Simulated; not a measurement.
The first iterations of a band of F2H2Si (5 atoms, charge 0, multiplicity 1).

Level of theory: RKS B3LYP-D4/def2-SVP.

```yaml
movable_images: 7
climbing_image: yes
spring: 5.0 eV/Å²
optimiser: quadratic models (default)
start_path: through a guess of the saddle point
force_threshold: 0.05 eV/Å
iteration_limit: 60
end_points: relaxed
```

First end point:

```xyz
5
Properties=species:S:1:pos:R:3
Si 0.260 -0.022 0.131
F 0.311 -0.002 1.745
H 1.645 0.041 -0.386
F -0.531 1.302 -0.350
H -0.503 -1.213 -0.303
```

Last end point:

```xyz
5
Properties=species:S:1:pos:R:3
Si 0.215 -0.538 -0.844
F 1.203 -0.098 1.168
H 0.826 0.758 1.041
F -0.103 1.088 -0.510
H -0.959 -1.104 -0.019
```

| iteration | highest image above the first end (eV) | largest band force component (eV/Å) |
| --- | --- | --- |
| 1 | 6.733 | 16.461 |
| 2 | 3.913 | 2.272 |
| 3 | 3.733 | 1.549 |
| 4 | 3.919 | 1.160 |

Does the band converge within its limit, and where does its top end?

The run converged. It ended after 13 iterations with the highest image 3.691 eV above the first end. Neighbouring images differ by up to 1.8 eV, so the band resolves the path poorly. A vibrational analysis at the climbing image gives one clearly imaginary mode, 1212i cm⁻¹: a first-order saddle point. The orbitals stay closed-shell, which can raise the energy where a bond breaks towards radicals; this wasn't checked here.

Time of the run: 94 s on 1 thread of Arm Neoverse V2 (shared host), peak memory 0.1 GiB.
